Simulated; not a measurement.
A made-up structure of C3H2N (charge -1), closed shell:

| atom | x (Å) | y (Å) | z (Å) |
| --- | --- | --- | --- |
| C1 | -0.7877 | -0.3307 | -1.1621 |
| C2 | 0.3377 | 0.3120 | -0.4610 |
| C3 | -0.0293 | -0.1248 | 0.5921 |
| N4 | -1.1230 | -0.7873 | 0.1281 |
| H5 | 1.1547 | 0.9011 | -0.6478 |
| H6 | 0.4477 | 0.0296 | 1.5506 |

It is relaxed with PBE-D4/def2-SVPD and then PBE0-D4/def2-TZVPD. Atoms count as bonded within 1.22 times the sum of their covalent radii (H–H: 0.88 Å). The end point is not checked to be a true minimum.

Question: Does its bonding change? (Judge from chemistry; the calculation decides.)

Answer: Computed: Yes. Formed: none; broken: C1–C2.

Where it ends: The first stage lowers the energy by 3.82 eV in 21 steps. It ends as C₃H₂N ([C][N][CH][CH]), total charge -1:
C1  (-1.969, -1.233, -0.578)
C2  (0.930, 0.740, -0.633)
C3  (0.123, 0.051, 0.190)
N4  (-1.015, -0.641, -0.266)
H5  (1.726, 1.168, 0.008)
H6  (0.204, -0.084, 1.278)
(Å)

Labels in which every atom is bracketed show which atoms are joined, not bond orders.

For scale, one of the runs: PBE0-D4/def2-TZVPD relaxation, 166 basis functions, launched by `dft run in.yaml --threads 2 --pin off --events-out ev --progress --plain --max-ram 4352MiB`. Hardware: 2 CPU threads of an Arm Neoverse V1, shared host. Wall time about 20 s.
